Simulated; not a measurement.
Input file:

```yaml
crystal:
  periodic: [false, false, false]
  atoms:
    - { symbol: C, position_ang: [-0.376095, 1.046017, 0.046497] }
    - { symbol: C, position_ang: [0.328921, -0.202194, -0.414282] }
    - { symbol: C, position_ang: [0.415896, -1.413178, 0.383305] }
    - { symbol: "N", position_ang: [-0.4859, -1.535554, -0.494985] }
    - { symbol: H, position_ang: [-0.923354, 1.519981, -0.783509] }
    - { symbol: H, position_ang: [-1.096519, 0.825074, 0.846741] }
    - { symbol: H, position_ang: [0.345141, 1.784061, 0.433394] }
    - { symbol: H, position_ang: [1.042083, -0.068514, -1.236473] }
    - { symbol: H, position_ang: [0.838127, -2.001992, 1.202212] }
basis:
  gaussian: { orbitals: def2-mTZVP }
hamiltonian:
  xc: pbe
neb:
  order_check: false
  images: 7
  f_tol: 0.05
  max_iterations: 60
  initial_path: idpp
  final_atoms:
    - { symbol: C, position_ang: [-0.38469384, 1.04259389, 0.05553264] }
    - { symbol: C, position_ang: [0.49703024, -0.1435457, -0.23396334] }
    - { symbol: C, position_ang: [0.21885513, -1.48507614, 0.24902693] }
    - { symbol: "N", position_ang: [-0.12379618, -1.37922723, -0.96387937] }
    - { symbol: H, position_ang: [-1.39863938, 0.7266347, 0.33948541] }
    - { symbol: H, position_ang: [0.02736246, 1.64541061, 0.88131044] }
    - { symbol: H, position_ang: [-0.4660652, 1.69803955, -0.82609319] }
    - { symbol: H, position_ang: [1.51902002, 0.09315947, -0.5539563] }
    - { symbol: H, position_ang: [0.19922675, -2.24428814, 1.03543676] }
```

Launched with:

```bash
$ dft run input.yaml --threads 1 --pin off --max-ram 2048MiB --backend cpu --events-out ev --progress --plain --runs-dir out
```

Hardware: 1 thread of Arm Neoverse V1, on a shared host.

Problem. Roughly how long does this run take, and how much memory?

Solution. 87 s, with a peak of 0.15 GiB, for 4 band iterations.
